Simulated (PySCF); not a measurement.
All runs: PySCF with density fitting, gas phase, non-relativistic, closed shells, each molecule at its own PBE0-D3(BJ)/def2-SVP geometry. Starting from BHandHLYP/def2-SVPD, one thing was changed at a time: the functional to wB97X-D, the functional to PBE, the functional to HF.

Changes against BHandHLYP/def2-SVPD in 4 molecules:

```csv
molecule,changed to,lowest triplet excitation energy (Tamm–Dancoff) (eV),lowest singlet excitation energy (eV),HOMO energy (eV),mean static polarisability (au)
CC#CC#CC,wB97X-D,+0.11,+0.07,-0.81,+1.5
CC#CC#CC,PBE,-0.04,-0.07,+2.04,+6.3
CC#CC#CC,HF,-0.38,-0.27,-1.44,-3.3
C=CC(=O)NC,wB97X-D,+0.22,-0.41,-0.63,+1.4
C=CC(=O)NC,PBE,-0.18,-1.37,+2.92,+4.7
C=CC(=O)NC,HF,-0.47,+0.97,-1.81,-2.3
FCC(Cl)(Cl)Cl,wB97X-D,-0.14,-0.26,-0.60,+1.1
FCC(Cl)(Cl)Cl,PBE,-0.86,-1.21,+2.72,+5.2
FCC(Cl)(Cl)Cl,HF,+0.51,+0.74,-2.10,-2.5
COCCC#N,wB97X-D,+0.29,+0.14,-0.36,+1.4
COCCC#N,PBE,-0.20,-1.50,+3.16,+4.3
COCCC#N,HF,-0.69,-0.53,-2.50,-2.1
```

For `C=CNC(C)=O` the BHandHLYP/def2-SVPD run gave lowest triplet excitation energy (Tamm–Dancoff) 3.87 eV, lowest singlet excitation energy 5.79 eV, HOMO energy -7.69 eV, mean static polarisability 63.5 au. The changed runs lost their labels:

```tsv
run	lowest triplet excitation energy (Tamm–Dancoff) (eV)	lowest singlet excitation energy (eV)	HOMO energy (eV)	mean static polarisability (au)
A	3.72	4.78	-5.66	68.6
B	3.58	6.46	-9.14	60.9
C	3.99	5.52	-8.54	65.1
```

Task: Which run belongs to which change?

Result: A: PBE; B: HF; C: wB97X-D.

```tsv
run	change of lowest triplet excitation energy (Tamm–Dancoff) (eV), here / mean of the others	change of lowest singlet excitation energy (eV), here / mean of the others	change of HOMO energy (eV), here / mean of the others	change of mean static polarisability (au), here / mean of the others	next best match
A	-0.15 / -0.32	-1.01 / -1.04	+2.03 / +2.71	+5.1 / +5.1	wB97X-D
B	-0.29 / -0.26	+0.67 / +0.23	-1.45 / -1.96	-2.6 / -2.5	wB97X-D
C	+0.12 / +0.12	-0.27 / -0.11	-0.85 / -0.60	+1.6 / +1.3	HF
```

Each run is given to the change whose mean effect on the other molecules lies nearest, every quantity measured in units of its scatter between molecules.

Task: Would one quantity have been enough? Give each run to the change with the nearest mean effect on that quantity alone.

Result: lowest singlet excitation energy: 3 of 3 runs rightly; HOMO energy: 3 of 3 runs rightly; mean static polarisability: 3 of 3 runs rightly; lowest triplet excitation energy (Tamm–Dancoff): 1 of 3 runs rightly.

Only sets that this rule tells apart clearly are shown.

Wall-clock times with 8 to 13 atoms in the input: TDDFT HF/def2-SVPD (5 runs), 9.4 to 25 s each; TDDFT wB97X-D/def2-SVPD (5 runs), 29 s to 3.9 min each; TDDFT BHandHLYP/def2-SVPD (5 runs), 32 s to 1.9 min each; TDDFT PBE/def2-SVPD (5 runs), 40 s to 2.2 min each. They ran on one thread (processor not recorded). The times give a sense of scale, and aren't a controlled comparison.
